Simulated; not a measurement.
**Pulling the pair apart**

The pair of HCN (SMILES C#N, atoms 1–3) and CH₂O₂ (SMILES OC=O, atoms 4–8), both closed shells, in one local arrangement (a lower one may exist), relaxed at PBE0-D4/def2-TZVP:

C1  (-0.059, 0.149, -2.681)
N2  (-0.010, -0.019, -3.814)
H3  (-0.102, 0.296, -1.614)
O4  (0.024, -0.048, 2.586)
C5  (0.113, -0.328, 1.294)
O6  (-0.141, 0.441, 0.408)
H7  (-0.277, 0.870, 2.673)
H8  (0.452, -1.362, 1.150)
(Å)

CH₂O₂ is shifted rigidly along the line between the mean atom positions of the two fragments (negative: closer). Counterpoise interaction energies in kcal/mol. Basis: def2-TZVPPD; cores frozen in the correlated methods. B3LYP uses VWN-RPA correlation.

| shift (Å) | B3LYP-D4 | HF | PBE0-D4 |
| --- | --- | --- | --- |
| -0.20 | -4.53 | -3.28 | -4.78 |
| -0.10 | -5.04 | -4.10 | -5.22 |
| 0.00 | -5.21 | -4.51 | -5.34 |
| 0.10 | -5.15 | -4.65 | -5.25 |
| 0.24 | -4.85 | -4.57 | -4.94 |
| 0.51 | -4.05 | -4.02 | -4.15 |
| 1.01 | -2.65 | -2.83 | -2.75 |
| 2.03 | -1.25 | -1.42 | -1.28 |

(1) What does CCSD(T) give at these shifts? (To be estimated.)

T1 diagnostic: at most 0.017.

Results:

(1) Computed: -3.63, -4.31, -4.60, -4.65, -4.47, -3.82, -2.56, -1.20 kcal/mol. For zero shift, CCSD(T) at an estimated basis limit (MP2 extrapolated from triple and quadruple zeta, plus CCSD(T) − MP2 in triple zeta) gives -4.90 kcal/mol. These are counterpoise interaction energies, counted from the two frozen fragments.

For scale, one of the runs: CCSD(T)/def2-TZVPPD, 242 basis functions, launched by `dft run in.yaml --threads 4 --pin off --events-out ev --progress --plain --max-ram 9574MiB`. Hardware: 4 CPU threads of an AMD EPYC 9R45, shared host. Wall time 40 s; peak host memory 5.1 GiB.
